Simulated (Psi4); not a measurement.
**OH− (hydroxide) at wB97X-V/aug-cc-pVTZ**

What is the vertical ionisation energy of OH− (hydroxide) at wB97X-V/aug-cc-pVTZ? 

Program for the calculation: Psi4 1.11.

1 further run of the same task is left out (set aside as unsound or not needed).

## Step 1: Starting point

OH− has 2 atoms, charge -1, and is taken as a singlet. SMILES: `[OH-]`. The shape is that of a PBE0-D4/def2-TZVPD optimisation.

Bond lengths: O1–H2 0.964 Å.

## Step 2: A single-point energy at wB97X-V/aug-cc-pVTZ

calc.dat

```
memory 1.6 GB

molecule {
  -1 1
  O      0.411800    -0.131800     0.212500
  H     -0.411800     0.131800    -0.212500
  symmetry c1
  no_reorient
  no_com
}

set basis aug-cc-pVTZ
set puream true
set e_convergence 1e-09
set d_convergence 1e-08
set scf_type pk
set dft_radial_points 99
set dft_spherical_points 590

e, wfn = energy('wb97x-v', return_wfn=True)
print_variables()
```

On the command line:

```console
$ psi4 calc.dat calc.out -n 1
```

calc.out:

```text
[...]
  Running in c1 symmetry.
[...]
  Nuclear repulsion =    4.393567039872163
[...]
  Multiplicity = 1
[...]
  Nalpha       = 5
  Nbeta        = 5
[...]
    Number of basis functions: 69
[...]
   @RKS iter   1:   -75.49350473497043   -3.28204e-01   1.25591e-02 DIIS/ADIIS
[...]
   @RKS iter  11:   -75.79957377467433   -2.79385e-11   6.28766e-09 DIIS
[...]
    Orbital Energies [Eh]
    ---------------------
    Doubly Occupied:
       1A    -18.857662     2A     -0.720736     3A     -0.201563
       4A     -0.062055     5A     -0.062055
[...]
  @RKS Final Energy:   -75.79957377467433
   => Energetics <=
    Nuclear Repulsion Energy =              4.3935670398721633
    One-Electron Energy =                -116.3282825911272766
    Two-Electron Energy =                  42.4727566372293666
    DFT Exchange-Correlation Energy =      -6.3796960635945696
    Empirical Dispersion Energy =           0.0000000000000000
    VV10 Nonlocal Energy =                  0.0420812029459806
    Total Energy =                        -75.7995737746743288
[...]
 Multipole Moments:
 ------------------------------------------------------------------------------------
     Multipole            Electronic (a.u.)      Nuclear  (a.u.)        Total (a.u.)
 ------------------------------------------------------------------------------------
 L = 1.  Multiply by 2.5417464519 to convert [e a0] to [Debye]
 Dipole X            :         -6.5301897            5.4473245           -1.0828652
 Dipole Y            :          2.0900413           -1.7434613            0.3465800
 Dipole Z            :         -3.3697555            2.8109676           -0.5587879
 Magnitude           :                                                    1.2668696
[...]
```

It took 26 s on 1 thread of Intel Xeon Platinum 8175M at 2.50GHz (Skylake/Cascade Lake), shared host; peak memory 0.52 GiB.

## Step 3: Doublet neutral OH, same level

input.json

```json
{
  "schema_name": "qcschema_input",
  "schema_version": 1,
  "molecule": {
    "schema_name": "qcschema_molecule",
    "schema_version": 2,
    "symbols": ["O", "H"],
    "geometry": [0.77818922, -0.2490659, 0.4015668, -0.77818922, 0.2490659, -0.4015668],
    "molecular_charge": 0,
    "molecular_multiplicity": 2,
    "fix_symmetry": "c1"
  },
  "driver": "energy",
  "model": {
    "method": "wb97x-v",
    "basis": "aug-cc-pVTZ"
  },
  "keywords": {
    "reference": "uks",
    "puream": true,
    "e_convergence": 1e-09,
    "d_convergence": 1e-08,
    "scf_type": "pk",
    "dft_radial_points": 99,
    "dft_spherical_points": 590,
    "maxiter": 200
  }
}
```

On the command line:

```console
$ psi4 --qcschema input.json -n 1 --memory 1600MB
```

stdout:

```text
[...]
                   'protocols': {'error_correction': {'default_policy': True, 'policies': None},
                                 'native_files': 'none',
[...]
  Running in c1 symmetry.
[...]
  Nuclear repulsion =    4.393567041470714
[...]
  Multiplicity = 2
[...]
  Nalpha       = 5
  Nbeta        = 4
[...]
    Number of basis functions: 69
[...]
   @UKS iter   1:   -75.69824374989561   -5.32943e-01   4.63280e-03 DIIS/ADIIS
[...]
   @UKS iter  10:   -75.73719620896412   -5.68434e-12   5.64822e-09 DIIS
[...]
   @S^2 Observed:                7.524985509E-01
[...]
    Orbital Energies [Eh]
    ---------------------
    Alpha Occupied:
       1A    -19.293629     2A     -1.155176     3A     -0.598406
       4A     -0.533204     5A     -0.464827
    Alpha Virtual:
       6A      0.029901     7A      0.129661     8A      0.150337
       9A      0.159051    10A      0.171761    11A      0.250339
      12A      0.262927    13A      0.268087    14A      0.391166
      15A      0.585791    16A      0.598140    17A      0.601135
      18A      0.677154    19A      0.687393    20A      0.793085
      21A      0.816376    22A      0.833379    23A      0.858242
      24A      0.907570    25A      0.907828    26A      0.936283
[...]
  @UKS Final Energy:   -75.73719620896412
   => Energetics <=
    Nuclear Repulsion Energy =              4.3935670414707140
    One-Electron Energy =                -112.6480475658619298
    Two-Electron Energy =                  38.7520630086880544
    DFT Exchange-Correlation Energy =      -6.2736802829790088
    Empirical Dispersion Energy =           0.0000000000000000
    VV10 Nonlocal Energy =                  0.0389015897180530
    Total Energy =                        -75.7371962089641215
[...]
 Multipole Moments:
 ------------------------------------------------------------------------------------
     Multipole            Electronic (a.u.)      Nuclear  (a.u.)        Total (a.u.)
 ------------------------------------------------------------------------------------
 L = 1.  Multiply by 2.5417464519 to convert [e a0] to [Debye]
 Dipole X            :         -0.0000000            0.0000000           -0.0000000
 Dipole Y            :          0.0000000            0.0000000            0.0000000
 Dipole Z            :          0.1985036           -0.8494811           -0.6509776
 Magnitude           :                                                    0.6509776
[...]
```

The result, in JSON:

```text
{
 "driver": "energy",
 "model": {
  "method": "wb97x-v",
  "basis": "aug-cc-pVTZ"
 },
 "success": true,
 "return_result": -75.73719620896412,
 "properties": {
  "calcinfo_nbasis": 69,
  "calcinfo_nmo": 69,
  "calcinfo_nalpha": 5,
  "calcinfo_nbeta": 4,
  "calcinfo_natom": 2,
  "nuclear_repulsion_energy": 4.393567041470714,
  "return_energy": -75.73719620896412,
  "scf_one_electron_energy": -112.64804756586193,
  "scf_two_electron_energy": 38.752063008688054,
  "scf_vv10_energy": 0.03890158971805303,
  "scf_xc_energy": -6.273680282979009,
  "scf_dipole_moment": [-1.2763150308443592e-15, 1.1407613162151574e-15, -0.6509775867008776],
  "scf_total_energy": -75.73719620896412,
  "scf_iterations": 10
 }
}
```

Run time: 29 s. Hardware: 1 thread of Intel Xeon Platinum 8175M at 2.50GHz (Skylake/Cascade Lake), shared host; peak memory 0.52 GiB.

## Step 4: Outcome

At wB97X-V/aug-cc-pVTZ:

| quantity | value |
| --- | --- |
| singlet OH−: total energy | -75.79957 Eh |
| singlet OH−: HOMO energy | -1.69 eV |
| singlet OH−: LUMO energy | 4.88 eV |
| singlet OH−: HOMO–LUMO gap (to an unbound level, set by the basis) | 6.57 eV |
| doublet neutral OH: total energy | -75.73720 Eh |
| doublet neutral OH: dipole moment | 1.65 D |
| doublet neutral OH: HOMO energy (highest over α and β) | -11.89 eV |
| doublet neutral OH: LUMO energy (lowest over α and β) | -2.05 eV |
| doublet neutral OH: ⟨S²⟩ | 0.752 |
| vertical detachment energy (to the doublet neutral) | 1.697 eV |

Removing an electron at fixed nuclei costs 1.70 eV (164 kJ/mol). The negative HOMO energy of the first species, 1.69 eV, lies 0.01 eV below that difference.
